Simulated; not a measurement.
Input:

Input:
```yaml
crystal:
  periodic: [false, false, false]
  atoms:
    - {symbol: C, position_ang: [-1.07418128, -0.21162505, -0.02193321]}
    - {symbol: O, position_ang: [-0.80426615, -1.25850516, -0.41995211]}
    - {symbol: O, position_ang: [0.06884204, 0.79292447, 0.19070633]}
    - {symbol: H, position_ang: [-1.99935379, 0.30549760, 0.23784596]}
    - {symbol: C, position_ang: [1.50958716, 0.37523867, 0.11783599]}
    - {symbol: H, position_ang: [2.04525726, 1.24843873, -0.23885472]}
    - {symbol: H, position_ang: [1.81242425, 0.05625082, 1.10994200]}
    - {symbol: H, position_ang: [1.53355499, -0.43558812, -0.60121075]}
    - {symbol: H, position_ang: [-0.12092511, 1.56836467, 0.75082691]}
basis:
  gaussian:
    orbitals: 6-31G
total_charge: 1
magnetization: {spin_polarized: false}
correlation: {method: ccsd_t, electrons: outside_noble_gas}
```

Q: What final total energy does it print?

A: -228.41802 Eh (CCSD(T)/6-31G). The basis has 46 functions.
